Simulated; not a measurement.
**How the cohesive energy of chalcopyrite ZnSnP2 moves with the method**

No measured value is used here.

```tsv
level (code)	value (eV/atom)	cell (Å³/atom)
LDA	3.85	21.69
BLYP	2.55	24.64
PBE	3.02	23.24
PBEsol	3.42	22.28
revPBE	2.70	23.74
RPBE	2.65	23.94
PBE-D3(BJ)	3.35	22.38
PBE-D4	3.37	22.38
rVV10	3.16	23.51
r²SCAN	3.15	22.60
r²SCAN-D4	3.28	22.36
HSE06	3.02	22.78
```

Density-functional levels without +SOC have no spin–orbit coupling, which shifts binding energies of heavy elements. LDA, BLYP, PBE, PBEsol, revPBE, RPBE, PBE-D3(BJ), PBE-D4, rVV10, r²SCAN, r²SCAN-D4, HSE06: the relaxation could not lower the start's symmetry, so the cell can be a saddle point above a distorted one. BLYP, rVV10: the free atom's electronic state is in doubt. Each level is taken at its own relaxed cell. Cutoffs and k meshes differ between the levels. The program's density-functional and Hartree–Fock values are scalar-relativistic unless marked +SOC, with PAW data made under PBE.

The program is an electronic-structure code.
